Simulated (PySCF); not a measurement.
PySCF input (HF/def2-TZVPD):

```python
from pyscf import gto, scf, dft

mol = gto.M(
    atom='''
    N    -0.00000000   -0.00000000   -0.61062678
    O     0.00000000    0.00000000    0.53429844
    ''',
    basis='def2-tzvpd',
    charge=0,
    spin=1,
    symmetry='C2v',
    verbose=4,
)

mf = scf.UHF(mol).density_fit(auxbasis='def2-universal-jkfit')
mf.conv_tol = 1e-9
mf.max_cycle = 100
mf.max_memory = 1500
mf.kernel()
if not mf.converged:
    mf = mf.newton()
    mf.kernel(mf.make_rdm1())
mf.analyze()
```

End of the output:

```
Extra cycle  E= -129.303912555588  delta_E= -2.38e-11  |g|= 4.47e-06  |ddm|= 5.64e-06
converged SCF energy = -129.303912555588  <S^2> = 0.78577144  2S+1 = 2.0354571
**** SCF Summaries ****
Total Energy =                        -129.303912555588056
Nuclear Repulsion Energy =              25.882846577106577
One-electron Energy =                 -227.985688548080589
Two-electron Energy =                   72.798929415385942
Two-electron Coulomb Energy =           87.536661412019271
DFT Exchange-Correlation Energy =      -14.737731996633329
HOMO-LUMO gap [eV] =                    13.884718994210926
Wave-function symmetry = B1
alpha occupancy for each irrep:     A1   A2   B1   B2
                                     5    0    2    1
beta  occupancy for each irrep:     A1   A2   B1   B2
                                     5    0    1    1
**** MO energy ****
alpha MO #1 (A1 #1), energy= -20.700303115479 occ= 1
alpha MO #2 (A1 #2), energy= -15.7337819103798 occ= 1
alpha MO #3 (A1 #3), energy= -1.61974163007531 occ= 1
alpha MO #4 (A1 #4), energy= -0.969160177625398 occ= 1
alpha MO #5 (B1 #1), energy= -0.793323029158387 occ= 1
alpha MO #6 (A1 #5), energy= -0.701810803914988 occ= 1
alpha MO #7 (B2 #1), energy= -0.65159657290766 occ= 1
alpha MO #8 (B1 #2), energy= -0.425590734218413 occ= 1
alpha MO #9 (B2 #2), energy= 0.084663281655892 occ= 0
alpha MO #10 (A1 #6), energy= 0.105960963760048 occ= 0
alpha MO #11 (B2 #3), energy= 0.122832703997337 occ= 0
alpha MO #12 (B1 #3), energy= 0.122943927122753 occ= 0
alpha MO #13 (A1 #7), energy= 0.128520810025355 occ= 0
alpha MO #14 (A1 #8), energy= 0.205798219454969 occ= 0
alpha MO #15 (A1 #9), energy= 0.381482990796261 occ= 0
alpha MO #16 (A2 #1), energy= 0.381649836203254 occ= 0
alpha MO #17 (B1 #4), energy= 0.401202319731703 occ= 0
alpha MO #18 (B2 #4), energy= 0.424733373060054 occ= 0
alpha MO #19 (A1 #10), energy= 0.425993239141798 occ= 0
alpha MO #20 (A1 #11), energy= 0.493858301550304 occ= 0
alpha MO #21 (B1 #5), energy= 0.539201421879342 occ= 0
alpha MO #22 (B2 #5), energy= 0.544408300137888 occ= 0
alpha MO #23 (A1 #12), energy= 0.565149270424767 occ= 0
alpha MO #24 (A2 #2), energy= 0.573185269830323 occ= 0
alpha MO #25 (A1 #13), energy= 0.57491996374644 occ= 0
alpha MO #26 (B1 #6), energy= 0.593602654809728 occ= 0
alpha MO #27 (B2 #6), energy= 0.60723806126873 occ= 0
alpha MO #28 (A1 #14), energy= 0.664486478981246 occ= 0
alpha MO #29 (A1 #15), energy= 0.910144704033293 occ= 0
alpha MO #30 (A1 #16), energy= 0.980437411800906 occ= 0
alpha MO #31 (B1 #7), energy= 1.01981895668182 occ= 0
alpha MO #32 (B2 #7), energy= 1.0389192205131 occ= 0
alpha MO #33 (A1 #17), energy= 1.30022787980171 occ= 0
alpha MO #34 (A2 #3), energy= 1.37223996169236 occ= 0
alpha MO #35 (A1 #18), energy= 1.37277216424901 occ= 0
alpha MO #36 (B1 #8), energy= 1.52402760891822 occ= 0
alpha MO #37 (B2 #8), energy= 1.54168596349412 occ= 0
alpha MO #38 (A1 #19), energy= 1.84625498392607 occ= 0
alpha MO #39 (A2 #4), energy= 1.9922109367684 occ= 0
alpha MO #40 (A1 #20), energy= 1.99258947507464 occ= 0
alpha MO #41 (B1 #9), energy= 2.20907459043334 occ= 0
alpha MO #42 (B2 #9), energy= 2.23860641931375 occ= 0
alpha MO #43 (A1 #21), energy= 2.4576325300769 occ= 0
alpha MO #44 (B1 #10), energy= 2.46467364292163 occ= 0
alpha MO #45 (B2 #10), energy= 2.4857300582205 occ= 0
alpha MO #46 (A1 #22), energy= 2.5566433420199 occ= 0
alpha MO #47 (A1 #23), energy= 2.87608218743658 occ= 0
alpha MO #48 (B1 #11), energy= 3.3108803690777 occ= 0
alpha MO #49 (B2 #11), energy= 3.34161512583805 occ= 0
alpha MO #50 (A1 #24), energy= 3.55053821167607 occ= 0
alpha MO #51 (B1 #12), energy= 4.12929176840454 occ= 0
alpha MO #52 (B2 #12), energy= 4.12929194153271 occ= 0
alpha MO #53 (A1 #25), energy= 4.14554488661263 occ= 0
alpha MO #54 (A2 #5), energy= 4.14557733085668 occ= 0
alpha MO #55 (A1 #26), energy= 4.22547368041723 occ= 0
alpha MO #56 (B2 #13), energy= 4.54560534531304 occ= 0
alpha MO #57 (B1 #13), energy= 4.55016762513633 occ= 0
alpha MO #58 (A2 #6), energy= 4.90806402503809 occ= 0
alpha MO #59 (A1 #27), energy= 4.90821233967603 occ= 0
alpha MO #60 (A1 #28), energy= 5.10898735228815 occ= 0
alpha MO #61 (B2 #14), energy= 5.14546065550038 occ= 0
alpha MO #62 (B1 #14), energy= 5.1463897380659 occ= 0
alpha MO #63 (B1 #15), energy= 5.5063450869806 occ= 0
alpha MO #64 (B2 #15), energy= 5.50634521927944 occ= 0
alpha MO #65 (A1 #29), energy= 5.75289836574883 occ= 0
alpha MO #66 (A2 #7), energy= 6.01858088535056 occ= 0
alpha MO #67 (A1 #30), energy= 6.01861425372825 occ= 0
alpha MO #68 (A2 #8), energy= 6.82463218844144 occ= 0
alpha MO #69 (A1 #31), energy= 6.82470319920862 occ= 0
alpha MO #70 (B1 #16), energy= 6.9429345668788 occ= 0
alpha MO #71 (B2 #16), energy= 6.94710287259451 occ= 0
alpha MO #72 (B2 #17), energy= 7.38230528294216 occ= 0
alpha MO #73 (B1 #17), energy= 7.39228942541893 occ= 0
alpha MO #74 (A1 #32), energy= 7.6334233240268 occ= 0
alpha MO #75 (A1 #33), energy= 7.82632810514566 occ= 0
alpha MO #76 (A1 #34), energy= 33.2077587581433 occ= 0
alpha MO #77 (A1 #35), energy= 45.5507241630878 occ= 0
beta  MO #1 (A1 #1), energy= -20.6902640469047 occ= 1
beta  MO #2 (A1 #2), energy= -15.7005987360315 occ= 1
beta  MO #3 (A1 #3), energy= -1.58321305956928 occ= 1
beta  MO #4 (A1 #4), energy= -0.885473264562179 occ= 1
beta  MO #5 (B2 #1), energy= -0.662380172064807 occ= 1
beta  MO #6 (A1 #5), energy= -0.654634348792577 occ= 1
beta  MO #7 (B1 #1), energy= -0.615949877502135 occ= 1
beta  MO #8 (B2 #2), energy= 0.102007518734052 occ= 0
beta  MO #9 (A1 #6), energy= 0.10653747153507 occ= 0
beta  MO #10 (B1 #2), energy= 0.12146041727452 occ= 0
beta  MO #11 (B2 #3), energy= 0.130459476163966 occ= 0
beta  MO #12 (A1 #7), energy= 0.131775728182799 occ= 0
beta  MO #13 (B1 #3), energy= 0.158410375747359 occ= 0
beta  MO #14 (A1 #8), energy= 0.206825072207344 occ= 0
beta  MO #15 (A1 #9), energy= 0.385868746043485 occ= 0
beta  MO #16 (A2 #1), energy= 0.386155212905693 occ= 0
beta  MO #17 (B2 #4), energy= 0.426351122765158 occ= 0
beta  MO #18 (A1 #10), energy= 0.42838404491726 occ= 0
beta  MO #19 (B1 #4), energy= 0.439731815721365 occ= 0
beta  MO #20 (A1 #11), energy= 0.495165581540611 occ= 0
beta  MO #21 (B2 #5), energy= 0.547230853734445 occ= 0
beta  MO #22 (B1 #5), energy= 0.557578757742327 occ= 0
beta  MO #23 (A2 #2), energy= 0.575080636881035 occ= 0
beta  MO #24 (A1 #12), energy= 0.57515322480296 occ= 0
beta  MO #25 (A1 #13), energy= 0.581779548228743 occ= 0
[...]
```
